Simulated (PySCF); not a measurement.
Task: Write a Z-matrix for `CCC(C)(C)O` (tert-pentyl-alcohol) as optimised with PBE0-D3(BJ)/def2-TZVP.

Result: 
Z-matrix in Å and degrees, rows numbered from 1:
```
C 
C   1  1.5180
C   2  1.5325  1  114.94
C   3  1.5175  2  111.99  1    57.68
C   3  1.5223  2  109.62  1  -179.47
O   3  1.4268  2  110.05  1   -58.98
H   1  1.0919  2  111.73  3   -68.56
H   1  1.0920  2  110.81  3   171.70
H   1  1.0917  2  110.72  3    51.66
H   2  1.0977  1  109.48  3  -120.99
H   2  1.0953  1  110.18  3   123.01
H   4  1.0903  3  110.69  2   -63.59
H   4  1.0915  3  109.94  2   177.19
H   4  1.0920  3  110.73  2    57.12
H   5  1.0948  3  110.68  2    57.63
H   5  1.0917  3  110.19  2   177.45
H   5  1.0926  3  111.25  2   -62.04
H   6  0.9616  3  107.92  2   -62.58
```

Of the pairs four or more bonds apart, C1···H12 is among the closest relative to their van der Waals radii: 2.75 Å, 95 % of the sum of Bondi's values.

Theory: PBE0-D3(BJ)/def2-TZVP geometry optimisation, gas phase in PySCF.

Point group: C1 (no symmetry element, even within 0.4 Å). PBE0-D3(BJ)/def2-TZVP frequencies: not computed here. The numbers are those of one conformer (C1–C2–C3–C4 58°, C2–C3–O6–H -63°).

Run time: the PBE0-D3(BJ)/def2-TZVP geometry optimisation behind this (18 atoms in its input) took 5.4 min on 2 threads of AMD EPYC, with a peak memory of 1.6 GiB. The host was shared, so the time is rough.
